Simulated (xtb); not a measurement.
xtb input (GFN2-xTB):

```bash
xtb mol.xyz --gfn 2 --sp --chrg 0 --uhf 0
```
mol.xyz:
```
12

C     -0.00210137     1.08174360     0.12090538
C      0.00074144    -1.08083876     0.12875855
C     -1.08060230    -0.00189518    -0.13071652
C      1.08196223     0.00099034    -0.11894741
H      0.00026723     1.95675874    -0.52885732
H     -0.00819803     1.41962592     1.15832029
H      0.00541670    -1.96054058    -0.51463211
H     -0.00447679    -1.41119264     1.16860008
H     -1.96147548    -0.00072250     0.51108544
H     -1.40906020    -0.00610522    -1.17116306
H      1.95579155     0.00450434     0.53240399
H      1.42173502    -0.00232806    -1.15575731
```

End of the output:

```
         :::::::::::::::::::::::::::::::::::::::::::::::::::::
         ::                     SUMMARY                     ::
         :::::::::::::::::::::::::::::::::::::::::::::::::::::
         :: total energy             -12.622445784336 Eh    ::
         :: gradient norm              0.018934982546 Eh/a0 ::
         :: HOMO-LUMO gap             12.327958574192 eV    ::
         ::.................................................::
         :: SCC energy               -12.803898159978 Eh    ::
         :: -> isotropic ES            0.001850091156 Eh    ::
         :: -> anisotropic ES          0.003332150598 Eh    ::
         :: -> anisotropic XC          0.008532370453 Eh    ::
         :: -> dispersion             -0.005333639787 Eh    ::
         :: repulsion energy           0.181452375641 Eh    ::
         :: add. restraining           0.000000000000 Eh    ::
         :: total charge              -0.000000000000 e     ::
         :::::::::::::::::::::::::::::::::::::::::::::::::::::

           -------------------------------------------------
          |                Property Printout                |
           -------------------------------------------------

    * Orbital Energies and Occupations

         #    Occupation            Energy/Eh            Energy/eV
      -------------------------------------------------------------
         1        2.0000           -0.6348003             -17.2738
         2        2.0000           -0.5809485             -15.8084
         3        2.0000           -0.5809485             -15.8084
         4        2.0000           -0.5425030             -14.7623
         5        2.0000           -0.5184388             -14.1074
         6        2.0000           -0.5126633             -13.9503
         7        2.0000           -0.4648849             -12.6502
         8        2.0000           -0.4631145             -12.6020
         9        2.0000           -0.4631145             -12.6020
        10        2.0000           -0.4186105             -11.3910
        11        2.0000           -0.4186104             -11.3910
        12        2.0000           -0.4155445             -11.3075 (HOMO)
        13                          0.0374996               1.0204 (LUMO)
        14                          0.0374996               1.0204
        15                          0.0622171               1.6930
        16                          0.0862870               2.3480
        17                          0.1433379               3.9004
        18                          0.1575464               4.2871
        19                          0.2065148               5.6196
        20                          0.2065148               5.6196
        21                          0.2421090               6.5881
        22                          0.2421090               6.5881
        23                          0.3515377               9.5658
        24                          0.3653561               9.9418
      -------------------------------------------------------------
                  HL-Gap            0.4530441 Eh           12.3280 eV
             Fermi-level           -0.1890225 Eh           -5.1436 eV

     #   Z          covCN         q      C6AA      α(0)
     1   6 C        3.985    -0.057    21.521     6.591
     2   6 C        3.985    -0.057    21.521     6.591
     3   6 C        3.985    -0.057    21.521     6.591
     4   6 C        3.985    -0.057    21.521     6.591
     5   1 H        0.925     0.025     2.661     2.551
     6   1 H        0.924     0.032     2.556     2.500
     7   1 H        0.925     0.025     2.661     2.551
     8   1 H        0.924     0.032     2.556     2.500
     9   1 H        0.925     0.025     2.661     2.551
    10   1 H        0.924     0.032     2.556     2.500
    11   1 H        0.925     0.025     2.661     2.551
    12   1 H        0.924     0.032     2.556     2.500

 Mol. C6AA /au·bohr⁶  :        987.610658
 Mol. C8AA /au·bohr⁸  :      20883.456399
 Mol. α(0) /au        :         46.567375

Wiberg/Mayer (AO) data.
largest (>0.10) Wiberg bond orders for each atom

 ---------------------------------------------------------------------------
     #   Z sym  total        # sym  WBO       # sym  WBO       # sym  WBO
 ---------------------------------------------------------------------------
     1   6 C    3.992 --     3 C    1.006     4 C    1.006     6 H    0.983
                             5 H    0.983
     2   6 C    3.992 --     4 C    1.006     3 C    1.006     8 H    0.983
                             7 H    0.983
     3   6 C    3.992 --     1 C    1.006     2 C    1.006    10 H    0.983
                             9 H    0.983
     4   6 C    3.992 --     2 C    1.006     1 C    1.006    12 H    0.983
                            11 H    0.983
     5   1 H    0.999 --     1 C    0.983
     6   1 H    0.999 --     1 C    0.983
     7   1 H    0.999 --     2 C    0.983
     8   1 H    0.999 --     2 C    0.983
     9   1 H    0.999 --     3 C    0.983
    10   1 H    0.999 --     3 C    0.983
    11   1 H    0.999 --     4 C    0.983
    12   1 H    0.999 --     4 C    0.983
 ---------------------------------------------------------------------------

Topologies differ in total number of bonds
Writing topology from bond orders to xtbtopo.mol

molecular dipole:
                 x           y           z       tot (Debye)
 q only:        0.000       0.000      -0.000
   full:        0.000       0.000      -0.000       0.000
molecular quadrupole (traceless):
                xx          xy          yy          xz          yz          zz
 q only:       -0.020      -0.000      -0.020      -0.000       0.000       0.041
  q+dip:       -0.779      -0.000      -0.779      -0.013       0.008       1.557
   full:       -0.465      -0.000      -0.465      -0.008       0.005       0.930

           -------------------------------------------------
          | TOTAL ENERGY              -12.622445784336 Eh   |
          | GRADIENT NORM               0.018934982546 Eh/α |
          | HOMO-LUMO GAP              12.327958574192 eV   |
           -------------------------------------------------

------------------------------------------------------------------------
------------------------------------------------------------------------
 total:
 SCF:
Note: The following floating-point exceptions are signalling: IEEE_UNDERFLOW_FLAG IEEE_DENORMAL
normal termination of xtb
```
